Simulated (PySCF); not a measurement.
**quartet NO2 at 6 levels**

Wanted: a comparison of 6 runs (UHF/STO-3G, U-revPBE/cc-pVTZ, UB2PLYP/cc-pVTZ, UBLYP/cc-pVTZ, UM06-L/cc-pVTZ, UPBE/cc-pVTZ) of quartet NO2. Input form: a Python script.

The calculation is run with PySCF 2.14.0.

3 further runs of the same task are left out: 3 set aside as unsound or not needed. Runs told in other sessions of the task aren't counted.

## Step 1: The molecule

The species is NO2 (3 atoms), meant as a quartet with charge 0. SMILES of the parent species: `[O]N=O`. Geometry: relaxed at GFN2-xTB. That shape belongs to the parent species and isn't relaxed for this state.

Bond lengths: O1–N2 1.181 Å, N2–O3 1.181 Å. Angles: O1–N2–O3 137.9°.

## Step 2: The energy at UHF/STO-3G (run 1)

mol.xyz

```xyz
3
NO2
O      0.201690    -1.092400    -0.004860
N     -0.247880    -0.008390    -0.136210
O      0.046180     1.100790     0.141070
```

job.py

```python
from pyscf import gto

molecule = gto.M(
    atom='mol.xyz',
    verbose=3,
    spin=3,
    max_memory=1860,
    charge=0,
    basis='sto-3g',
)

myscf = molecule.UHF()
myscf.conv_tol = 1e-10
myscf.kernel()
if not myscf.converged:
    myscf = myscf.newton().run(myscf.mo_coeff, myscf.mo_occ)

e_tot = myscf.e_tot
print('E(%s) = %.9f' % ('HF', e_tot))
```

Started as:

```sh
$ OMP_NUM_THREADS=1 python job.py
```

The log of the run:

```text
WARN: HOMO 0.0929779549754435 >= LUMO -0.359563252852991

converged SCF energy = -201.210468600641  <S^2> = 3.7601964  2S+1 = 4.005095
E(HF) = -201.210468601
```

Run time: 0.84 s. Hardware: 1 thread of Intel Xeon Platinum 8259CL at 2.50GHz (Skylake/Cascade Lake), shared host; peak memory 0.12 GiB.

## Step 3: A single-point energy at U-revPBE/cc-pVTZ (run 2)

start.xyz

```xyz
3
NO2
O      0.201690    -1.092400    -0.004860
N     -0.247880    -0.008390    -0.136210
O      0.046180     1.100790     0.141070
```

run.py

```python
from pyscf import gto, dft

mol = gto.M(
    atom='start.xyz',
    verbose=3,
    basis='cc-pvtz',
    spin=3,
    max_memory=1860,
)

myscf = dft.UKS(mol)
myscf.xc = 'revpbe'
myscf.conv_tol = 1e-10
myscf.grids.level = 5
myscf.kernel()
if not myscf.converged:
    myscf = myscf.newton().run(myscf.mo_coeff, myscf.mo_occ)

etot = myscf.e_tot
print('E(%s) = %.9f' % ('REVPBE', etot))
```

Started as:

```sh
$ OMP_NUM_THREADS=1 python run.py
```

The log of the run:

```text
WARN: HOMO -0.0905293476630273 >= LUMO -0.366516437915181

WARN: HOMO -0.117400465249384 >= LUMO -0.253251264366394

WARN: HOMO -0.103175835509077 >= LUMO -0.288944961414588

WARN: HOMO -0.115323987700835 >= LUMO -0.289177903415021

WARN: HOMO -0.111881888195427 >= LUMO -0.285338999231438

WARN: HOMO -0.112541760813638 >= LUMO -0.285813077115932

WARN: HOMO -0.112578606803311 >= LUMO -0.285821807775859

WARN: HOMO -0.112455131275551 >= LUMO -0.285689679622079

WARN: HOMO -0.112489254602266 >= LUMO -0.285720500236129

WARN: HOMO -0.112487411464191 >= LUMO -0.285717325585951

WARN: HOMO -0.11248701447739 >= LUMO -0.285717145427997

WARN: HOMO -0.112486897885173 >= LUMO -0.285717367046681

converged SCF energy = -204.934615156496  <S^2> = 3.7555964  2S+1 = 4.0027972
E(REVPBE) = -204.934615156
```

Wall time 15 s (1 thread of Intel Xeon Platinum 8259CL at 2.50GHz (Skylake/Cascade Lake), shared host); peak memory 0.44 GiB.

## Step 4: A single-point energy at UB2PLYP/cc-pVTZ (run 3)

job.py

```python
from pyscf import gto, dft, mp

system = gto.Mole()
system.atom = '''
O      0.381139    -2.064337    -0.009184
N     -0.468425    -0.015855    -0.257400
O      0.087268     2.080192     0.266584
'''
system.basis = 'cc-pvtz'
system.max_memory = 1860
system.verbose = 4
system.spin = 3
system.unit = 'bohr'
system.build()

mf = dft.UKS(system)
mf.xc = '0.53*HF + 0.47*B88, 0.73*LYP'
mf.grids.level = 5
mf.conv_tol = 1e-10
mf.kernel()
if not mf.converged:
    mf = mf.newton().run(mf.mo_coeff, mf.mo_occ)

pt = mp.MP2(mf, frozen=3).run()
energy = mf.e_tot + 0.27 * pt.e_corr
print('PT2 part  %.8f' % (0.27 * pt.e_corr))
print(f'total energy: {energy:.8f} hartree')
```

Started as:

```sh
$ OMP_NUM_THREADS=1 python job.py
```

The log of the run:

```text
PySCF version 2.14.0

[... 54 lines left out ...]
WARN: HOMO -0.0445070068520401 >= LUMO -0.408506211819603
[... 58 lines left out ...]
converged SCF energy = -204.661191876752  <S^2> = 3.7721469  2S+1 = 4.0110581
[... 1 line left out ...]
******** <class 'pyscf.mp.ump2.UMP2'> ********
nocc = (np.int64(10), np.int64(7)), nmo = (87, 87)
frozen orbitals 3
E(UMP2) = -205.352644946168  E_corr = -0.691453069416136
E(SCS-UMP2) = -205.322154272287  E_corr = -0.660962395534373
E_corr(same-spin) = -0.194747639728835
E_corr(oppo-spin) = -0.496705429687301
PT2 part  -0.18669233
total energy: -204.84788421 hartree
```

Wall time 19 s (1 thread of Intel Xeon Platinum 8259CL at 2.50GHz (Skylake/Cascade Lake), shared host); peak memory 0.44 GiB.

Runs 4 to 5 aren't shown in full; the table further down has their settings and results.

## Step 5: The energy at UPBE/cc-pVTZ (run 6)

geometry.xyz

```xyz
3

O      0.201690    -1.092400    -0.004860
N     -0.247880    -0.008390    -0.136210
O      0.046180     1.100790     0.141070
```

run.py

```python
from pyscf import gto, dft

molecule = gto.M(
    atom='geometry.xyz',
    charge=0,
    verbose=3,
    max_memory=1860,
    basis='cc-pvtz',
    spin=3,
)

myscf = dft.UKS(molecule, xc='pbe')
myscf.grids.level = 5
myscf.conv_tol = 1e-10
myscf.kernel()
if not myscf.converged:
    myscf = myscf.newton().run(myscf.mo_coeff, myscf.mo_occ)

e_final = myscf.e_tot
print('E(%s) = %.9f' % ('PBE', e_final))
```

Started as:

```sh
$ OMP_NUM_THREADS=1 python run.py
```

The log of the run:

```text
WARN: HOMO -0.0934114499326721 >= LUMO -0.368766140673655

WARN: HOMO -0.119710302633269 >= LUMO -0.257435743698998

WARN: HOMO -0.105834790838001 >= LUMO -0.294196676825285

WARN: HOMO -0.118079323973078 >= LUMO -0.294774770371912

WARN: HOMO -0.114472833935848 >= LUMO -0.290844576068311

WARN: HOMO -0.115200276348261 >= LUMO -0.291391022891496

WARN: HOMO -0.115241791128186 >= LUMO -0.291405577688913

WARN: HOMO -0.115114508326393 >= LUMO -0.291270945190066

WARN: HOMO -0.115147946566426 >= LUMO -0.291301464306706

WARN: HOMO -0.11514666474881 >= LUMO -0.291299031184879

WARN: HOMO -0.115146373675062 >= LUMO -0.291298897487744

WARN: HOMO -0.115146247971394 >= LUMO -0.291299127379018

converged SCF energy = -204.783242856768  <S^2> = 3.7551961  2S+1 = 4.0025972
E(PBE) = -204.783242857
```

Wall time 15 s (1 thread of Intel Xeon Platinum 8259CL at 2.50GHz (Skylake/Cascade Lake), shared host); peak memory 0.44 GiB.

## Step 6: All runs side by side

```tsv
run	level	integration grid	frozen core orbitals	energy (Eh)	dipole moment (D)	HOMO energy (eV)	⟨S²⟩	wall time
1	UHF/STO-3G	–	–	-201.210469	0.51	-7.44	3.760	0.84 s
2	U-revPBE/cc-pVTZ	5	–	-204.934615	0.05	-3.06	3.756	15 s
3	UB2PLYP/cc-pVTZ	5	3	-204.847884	0.01	-7.07	3.772	19 s
4	UBLYP/cc-pVTZ	5	–	-204.967946	0.06	-3.10	3.756	15 s
5	UM06-L/cc-pVTZ	5	–	-204.951660	0.03	-3.39	3.763	27 s
6	UPBE/cc-pVTZ	5	–	-204.783243	0.05	-3.13	3.755	15 s
```

## Step 7: Results

```
                                 quantity          value
                      run 6: total energy  -204.78324 Eh
                     run 6: dipole moment         0.05 D
run 6: HOMO energy (highest over α and β)       -3.13 eV
                              run 6: ⟨S²⟩          3.755
```

**Reading.** The dipole moment (its size) runs from 0.01 D (UB2PLYP/cc-pVTZ) to 0.51 D (UHF/STO-3G). The two ends differ in method and basis. A double hybrid's value is that of its SCF part. Totals of different functionals can't be ranked against each other. In run 1 the basis is minimal, so the values are rough. All runs together took 92 s, the longest 27 s.
